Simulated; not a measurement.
The input, for the program:

```yaml
crystal:
  periodic: [false, false, false]
  atoms:
    - {symbol: B, position_ang: [-0.008480, -0.717612, 1.098715]}
    - {symbol: Si, position_ang: [-0.009313, -0.023903, -0.770488]}
    - {symbol: B, position_ang: [0.038651, 0.927847, 0.887558]}
    - {symbol: H, position_ang: [-0.064126, -1.588917, 0.164624]}
basis:
  gaussian: {orbitals: cc-pVDZ}
magnetization: {spin_polarized: false, initial_magnetization: 3}
hamiltonian: {pseudopotentials: {relativity: none}}
correlation: {method: ccsd_t, electrons: valence}
accuracy: high
output: {forces: true}
```

```sh
$ dft run in.yaml --threads 1 --pin off --events-out ev --progress --plain --max-ram 2393MiB
```

The program prints:

```
1146 factors; integrals over basis functions are off by at most 3.5e-9 eV
mean field evaluation 1: about -9213.0699 eV, gradient 1.2e1 eV
mean field evaluation 2: about -9213.1596 eV, gradient 1.2e1 eV
mean field evaluation 4: about -9214.8419 eV, gradient 4.3e0 eV
mean field evaluation 8: about -9215.1100 eV, gradient 6.6e-1 eV
mean field evaluation 16: about -9215.1359 eV, gradient 2.8e-4 eV
mean field evaluation 32: about -9212.0282 eV, gradient 1.5e1 eV
mean field evaluation 64: about -9214.8234 eV, gradient 4.5e0 eV
mean field evaluation 96: about -9214.6028 eV, gradient 3.4e-2 eV
mean field evaluation 128: about -9211.9012 eV, gradient 1.2e-1 eV
mean field evaluation 160: about -9212.4252 eV, gradient 6.6e-2 eV
...
mean field -9215.13594214 eV, -338.6499996302 hartree, gradient 6.8e-8 eV, S^2 3.750000; 10 other end points of the search recorded, 0 dependent functions left out
...
determinant -9215.13594214 eV, -338.6499996302 hartree, with singles and doubles -9221.97072374 eV, -338.9011732213 hartree
determinant -9214.60280655 eV, -338.6304072585 hartree, with singles and doubles -9221.03471328 eV, -338.8667754711 hartree
determinant -9212.42531140 eV, -338.5503857878 hartree, with singles and doubles -9219.49849258 eV, -338.8103204018 hartree
determinant -9212.16902661 eV, -338.5409674956 hartree, with singles and doubles -9219.06720899 eV, -338.7944710223 hartree
determinant -9211.90413213 eV, -338.5312328029 hartree, with singles and doubles -9219.06336493 eV, -338.7943297558 hartree
7 core orbitals not correlated: weight in the atoms' cores, before any rotation towards them, 1.000 or more for the frozen orbitals, at most 0.000 for the correlated occupied ones
reference -9215.13594214 eV, -338.6499996302 hartree; 7, 4 occupied and 37, 40 virtual orbitals, 1146 factors
second order -5.91594146 eV of doubles, -0.12307661 eV of singles
...
cycle  20  -6.83628051 eV  change    2.2e-8 eV  update   4.7e-8
cycle  21  -6.83628051 eV  change   6.3e-10 eV  update   3.6e-8
cycle  22  -6.83628088 eV  change   -3.7e-7 eV  update   1.1e-7
cycle  23  -6.83628087 eV  change    8.6e-9 eV  update   3.9e-8
cycle  24  -6.83628090 eV  change   -3.3e-8 eV  update   1.8e-8
cycle  25  -6.83628090 eV  change    4.5e-9 eV  update   9.9e-9
cycle  26  -6.83628090 eV  change   3.8e-10 eV  update   5.4e-9
cycle  27  -6.83628090 eV  change   1.4e-10 eV  update   2.8e-9
cycle  28  -6.83628090 eV  change   3.5e-10 eV  update   1.5e-9
cycle  29  -6.83628090 eV  change  -2.8e-10 eV  update  8.0e-10
perturbative correction -0.43085331 eV, -0.0158335670 hartree
the calculation of the forces begins
Total energy: -9222.40307635 eV, -338.9170618864 hartree
Atom 0 at    -0.008480    -0.717612     1.098715 Å, force    -0.002308    -0.219997     0.586282 eV/Å
Atom 1 at    -0.009313    -0.023903    -0.770488 Å, force    -0.018328    -0.083990    -1.361002 eV/Å
Atom 2 at     0.038651     0.927847     0.887558 Å, force     0.008823     0.081309     0.616260 eV/Å
Atom 3 at    -0.064126    -1.588917     0.164624 Å, force     0.011813     0.222678     0.158460 eV/Å
Dipole moment:    -0.009145    -0.115606    -0.317704 e Å
```

Forces (eV/Å):
```
B   -0.002 -0.220  0.586
Si  -0.018 -0.084 -1.361
B    0.009  0.081  0.616
H    0.012  0.223  0.158
```

Ran on 1 thread of Arm Neoverse V1, shared host: 25 s wall, 0.29 GiB peak host memory.
